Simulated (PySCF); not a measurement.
Two-photon absorption: vinyl formate (SMILES C=COC=O)

Geometry:
```csv
atom,x (Å),y (Å),z (Å)
C1,-1.650,-0.022,0.210
C2,-0.482,-0.294,-0.341
O3,0.544,0.621,-0.266
C4,1.712,0.305,-0.854
O5,1.954,-0.701,-1.445
H6,-1.831,0.912,0.727
H7,-2.449,-0.746,0.145
H8,-0.236,-1.205,-0.871
H9,2.414,1.135,-0.699
```

The calculation used TDDFT CAM-B3LYP/aug-cc-pVTZ excited states, vertical, gas phase (PySCF). Geometry: PBE0-D3(BJ)/def2-TZVP.

Task: How strongly do the lowest singlets absorb one photon, and two photons of half the energy?

Result: δ for parallel linear polarisation; σ at the peak of a Lorentzian of half width 0.1 eV, single beam; Ω is circular over linear.
```tsv
state	E (eV)	f	photon λ (nm)	δ (au)	σ (GM)	Ω	main
S1	5.77	0.002	430	0.44	0.01	1.50	HOMO−1→LUMO 0.78, HOMO−1→LUMO+6 0.12
S2	6.42	0.394	386	68.8	1.04	1.13	HOMO→LUMO 0.97
S3	6.77	0.047	366	61.6	1.03	1.50	HOMO→LUMO+1 0.77, HOMO→LUMO+2 0.12
S4	7.25	0.002	342	34.2	0.66	1.50	HOMO→LUMO+3 0.40, HOMO→LUMO+2 0.39
S5	7.52	0.001	330	67.3	1.39	1.49	HOMO→LUMO+3 0.45, HOMO→LUMO+2 0.35
S6	7.58	0.076	327	546	11.49	0.64	HOMO→LUMO+5 0.71, HOMO→LUMO+6 0.21
```

Among these, the strongest one-photon state is S2, the strongest two-photon state S6, with a dipole change of 1.9 D (relaxed, norm of the difference vector).

Time and hardware: the PySCF run behind this (9 atoms in its input) needed 38 s (wall time) on one thread of Intel Xeon 6975P-C. The host was shared with other jobs, which can slow a run.
